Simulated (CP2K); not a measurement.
# PBE/DZVP-MOLOPT-SR-GTH (core potential) run of C2HClF2 (SMILES FC(F)=CCl)

Aim: the vertical singlet–triplet gap of C2HClF2 at PBE/DZVP-MOLOPT-SR-GTH (core potential), from 2 runs. 

Program for the calculation: CP2K 2026.2.

4 further runs of the same task are left out: 3 that didn't finish, 1 set aside as unsound or not needed.

### 1 Starting point

The species is C2HClF2 (6 atoms), meant as a singlet with charge 0. SMILES: `FC(F)=CCl`. The coordinates come from a PBE0-D4/def2-TZVP relaxation.

Bond lengths: F1–C2 1.312 Å, C2–F3 1.305 Å, C2–C4 1.321 Å, C4–Cl5 1.706 Å, C4–H6 1.079 Å. Angles: F1–C2–F3 111.1°, F1–C2–C4 123.1°, F3–C2–C4 125.8°, C2–C4–Cl5 122.3°, C2–C4–H6 120.1°, Cl5–C4–H6 117.5°.

### 2 The energy at PBE/DZVP-MOLOPT-SR-GTH (core potential)

The input, qs.inp:

```
&GLOBAL
   PROJECT_NAME qs
   RUN_TYPE ENERGY
   PRINT_LEVEL MEDIUM
&END GLOBAL

&FORCE_EVAL
   METHOD Quickstep
   &DFT
      BASIS_SET_FILE_NAME BASIS_MOLOPT
      POTENTIAL_FILE_NAME GTH_POTENTIALS
      CHARGE 0
      MULTIPLICITY 1
      &QS
         METHOD GPW
         EPS_DEFAULT 1.0E-10
      &END QS
      ! plane-wave cutoff in Ry
      &MGRID
         CUTOFF 400
         REL_CUTOFF 50
         NGRIDS 4
      &END MGRID
      ! cluster boundary conditions
      &POISSON
         PERIODIC NONE
         POISSON_SOLVER MULTIPOLE
      &END POISSON
      ! self-consistent field
      &SCF
         SCF_GUESS ATOMIC
         EPS_SCF 1.0E-06
         MAX_SCF 100
         ADDED_MOS 5
         &DIAGONALIZATION
            ALGORITHM STANDARD
         &END DIAGONALIZATION
         &MIXING
            METHOD BROYDEN_MIXING
            ALPHA 0.4
            NBUFFER 4
         &END MIXING
      &END SCF
      &XC
         &XC_FUNCTIONAL PBE
         &END XC_FUNCTIONAL
      &END XC
      ! extra output
      &PRINT
         &MOMENTS
            PERIODIC F
            REFERENCE COM
            MAX_MOMENT 1
         &END MOMENTS
         &MO ON
            ENERGIES T
            OCCUPATION_NUMBERS T
            NDIGITS 6
            &EACH
               QS_SCF 0
            &END EACH
            ADD_LAST NUMERIC
         &END MO
         &HIRSHFELD OFF
         &END HIRSHFELD
      &END PRINT
   &END DFT
   ! structure
   &SUBSYS
      ! vacuum box
      &CELL
         ABC [angstrom] 8.9 10.1 9.9
         PERIODIC NONE
      &END CELL
      &COORD
         SCALED T
         F    0.60898989   0.42870594   0.64616869
         C    0.53782584   0.45327822   0.53286869
         F    0.52938315   0.34729604   0.45780808
         C    0.48321798   0.57099802   0.50186667
         Cl   0.39101011   0.60066733   0.35383131
         H    0.49608989   0.65270396   0.57111111
      &END COORD
      &KIND F
         BASIS_SET DZVP-MOLOPT-SR-GTH-q7
         POTENTIAL GTH-PBE-q7
      &END KIND
      &KIND C
         BASIS_SET DZVP-MOLOPT-SR-GTH-q4
         POTENTIAL GTH-PBE-q4
      &END KIND
      &KIND Cl
         BASIS_SET DZVP-MOLOPT-SR-GTH-q7
         POTENTIAL GTH-PBE-q7
      &END KIND
      &KIND H
         BASIS_SET DZVP-MOLOPT-SR-GTH-q1
         POTENTIAL GTH-PBE-q1
      &END KIND
   &END SUBSYS
&END FORCE_EVAL
```

Launch:

```console
OMP_NUM_THREADS=1 cp2k.psmp -i qs.inp > qs.out 2>&1
```

What it wrote:

```text
CP2K| version string:                                       CP2K version 2026.2
[...]
 GLOBAL| Method name                                                        CP2K
[...]
 GLOBAL| Run type                                                         ENERGY
[...]
 DFT| Spin restricted Kohn-Sham (RKS) calculation                            RKS
 DFT| Multiplicity                                                             1
[...]
 DFT| Charge                                                                   0
[...]
 FUNCTIONAL| PBE:
 QS| Method:                                                                 GPW
[...]
 QS| Density cutoff [a.u.]:                                                200.0
[...]
 QS| Relative density cutoff [a.u.]:                                        25.0
[...]
                             - Atoms:                                          6
[...]
                             - Spherical basis functions:                     70
[...]
 Number of electrons:                                                         30
[...]
     1 NoMix/Diag. 0.40E+00    0.9     1.01777845       -75.3152988444 -7.53E+01
[...]
    17 Broy./Diag. 0.40E+00    1.0     0.00000082       -75.3984621091 -4.32E-06
  *** SCF run converged in    17 steps ***
[...]
  Overlap energy of the core charge distribution:               0.00000163583806
  Self energy of the core charge distribution:               -190.41912305449142
  Core Hamiltonian energy:                                     52.93227866713801
  Hartree energy:                                              78.15043601672394
  Exchange-correlation energy:                                -16.06205537434161
  Total energy:                                               -75.39846210913302
[...]
                     Mulliken Population Analysis
 #  Atom  Element  Kind  Atomic population                           Net charge
       1     F        1          7.110961                             -0.110961
       2     C        2          3.749244                              0.250756
       3     F        1          7.104074                             -0.104074
       4     C        2          4.135907                             -0.135907
       5     Cl       3          6.978068                              0.021932
       6     H        4          0.921746                              0.078254
 # Total charge                             30.000000                 -0.000000
[...]
  Dipole moment [Debye]
    X=  0.9208711E-01 Y=  0.6443039E+00 Z=  0.5345042E+00  Total=      0.8422009
 ENERGY| Total FORCE_EVAL ( QS ) energy [hartree]            -75.398462109133021
[...]
```

Run time: 20 s. Hardware: 1 thread of Intel Xeon 6975P-C (Granite Rapids), shared host; peak memory 1.1 GiB.

### 3 The triplet at the same level

The input, molecule.inp:

```
&FORCE_EVAL
  METHOD QS
  &DFT
    BASIS_SET_FILE_NAME BASIS_MOLOPT
    POTENTIAL_FILE_NAME GTH_POTENTIALS
    CHARGE 0
    MULTIPLICITY 3
    UKS T
    &QS
      METHOD GPW
      EPS_DEFAULT 1.0E-10
    &END QS
    &MGRID
      CUTOFF 400
      REL_CUTOFF 50
      NGRIDS 4
    &END MGRID
    &POISSON
      PERIODIC NONE
      POISSON_SOLVER MULTIPOLE
    &END POISSON
    &SCF
      SCF_GUESS ATOMIC
      EPS_SCF 1.0E-06
      MAX_SCF 40
      &OT ON
        MINIMIZER DIIS
        PRECONDITIONER FULL_SINGLE_INVERSE
      &END OT
      &OUTER_SCF
        EPS_SCF 1.0E-06
        MAX_SCF 8
      &END OUTER_SCF
    &END SCF
    &XC
      &XC_FUNCTIONAL PBE
      &END XC_FUNCTIONAL
    &END XC
    &PRINT
      &MOMENTS
        PERIODIC F
        REFERENCE COM
        MAX_MOMENT 1
      &END MOMENTS
      &MO_CUBES
        NLUMO 1
        NHOMO -1
        WRITE_CUBE F
      &END MO_CUBES
      &HIRSHFELD OFF
      &END HIRSHFELD
    &END PRINT
  &END DFT
  &SUBSYS
    &CELL
      ABC [angstrom] 8.9 10.1 9.9
      PERIODIC NONE
    &END CELL
    &COORD
      UNIT bohr
      F      1.7026621    -1.5313963     2.5360880
      C      0.5057852    -1.0624040     0.4164389
      F      0.3637912    -3.0852047    -0.9878165
      C     -0.4126406     1.1844236    -0.1635558
      Cl    -1.9634443     1.7506990    -2.9330439
      H     -0.1961536     2.7438823     1.1318893
    &END COORD
    &TOPOLOGY
      &CENTER_COORDINATES
      &END CENTER_COORDINATES
    &END TOPOLOGY
    &KIND F
      BASIS_SET DZVP-MOLOPT-SR-GTH-q7
      POTENTIAL GTH-PBE-q7
    &END KIND
    &KIND C
      BASIS_SET DZVP-MOLOPT-SR-GTH-q4
      POTENTIAL GTH-PBE-q4
    &END KIND
    &KIND Cl
      BASIS_SET DZVP-MOLOPT-SR-GTH-q7
      POTENTIAL GTH-PBE-q7
    &END KIND
    &KIND H
      BASIS_SET DZVP-MOLOPT-SR-GTH-q1
      POTENTIAL GTH-PBE-q1
    &END KIND
  &END SUBSYS
&END FORCE_EVAL

&GLOBAL
  PROJECT_NAME molecule
  RUN_TYPE ENERGY
  PRINT_LEVEL MEDIUM
&END GLOBAL
```

Launch:

```console
OMP_NUM_THREADS=1 cp2k.psmp -i molecule.inp -o molecule.out
```

What it wrote:

```text
CP2K| version string:                                       CP2K version 2026.2
[...]
 GLOBAL| Method name                                                        CP2K
[...]
 GLOBAL| Run type                                                         ENERGY
[...]
 DFT| Spin unrestricted (spin-polarized) Kohn-Sham calculation               UKS
 DFT| Multiplicity                                                             3
[...]
 DFT| Charge                                                                   0
[...]
 FUNCTIONAL| PBE:
 QS| Method:                                                                 GPW
[...]
 QS| Density cutoff [a.u.]:                                                200.0
[...]
 QS| Relative density cutoff [a.u.]:                                        25.0
[...]
                             - Atoms:                                          6
[...]
                             - Spherical basis functions:                     70
[...]
 Number of electrons:                                                         16
[...]
     1 OT DIIS     0.80E-01    1.5     0.07024816       -72.6495443081 -7.26E+01
[...]
    12 OT DIIS     0.80E-01    1.5     0.00000072       -75.2397907520 -3.88E-10
  *** SCF run converged in    12 steps ***
[...]
  Overlap energy of the core charge distribution:               0.00000163583779
  Self energy of the core charge distribution:               -190.41912305449142
  Core Hamiltonian energy:                                     53.27531804608969
  Hartree energy:                                              78.02819481013660
  Exchange-correlation energy:                                -16.12418218954571
  Total energy:                                               -75.23979075197306
[...]
                     Mulliken Population Analysis
 #  Atom  Element  Kind  Atomic population (alpha,beta) Net charge  Spin moment
       1     F        1         3.593710     3.532994    -0.126704     0.060716
       2     C        2         2.313993     1.455735     0.230272     0.858257
       3     F        1         3.593581     3.531362    -0.124944     0.062219
       4     C        2         2.492495     1.635800    -0.128295     0.856695
       5     Cl       3         3.548804     3.378084     0.073112     0.170719
       6     H        4         0.457418     0.466024     0.076558    -0.008606
 # Total charge and spin       16.000000    14.000000    -0.000000     2.000000
[...]
  Dipole moment [Debye]
    X= -0.3168676E+00 Y=  0.1188608E+01 Z=  0.2745306E-01  Total=      1.2304259
[...]
 HOMO - LUMO gap [eV] :    3.124710
 ENERGY| Total FORCE_EVAL ( QS ) energy [hartree]            -75.239790751973061
[...]
```

It took 85 s on 1 thread of Intel Xeon 6975P-C (Granite Rapids), shared host; peak memory 0.92 GiB.

### 4 Outcome

At PBE/DZVP-MOLOPT-SR-GTH (core potential):

```
                                        quantity         value
                           singlet: total energy  -75.39846 Eh
                          singlet: dipole moment        0.84 D
                            singlet: HOMO energy      -6.07 eV
                            singlet: LUMO energy      -0.75 eV
                          singlet: HOMO–LUMO gap       5.31 eV
                           triplet: total energy  -75.23979 Eh
                          triplet: dipole moment        1.23 D
     triplet: HOMO energy (highest over α and β)      -1.63 eV
                                   triplet: ⟨S²⟩         2.006
vertical energy of the triplet above the singlet      4.318 eV
```

**Reading.** At this shape the triplet lies 4.32 eV (417 kJ/mol) above the singlet.
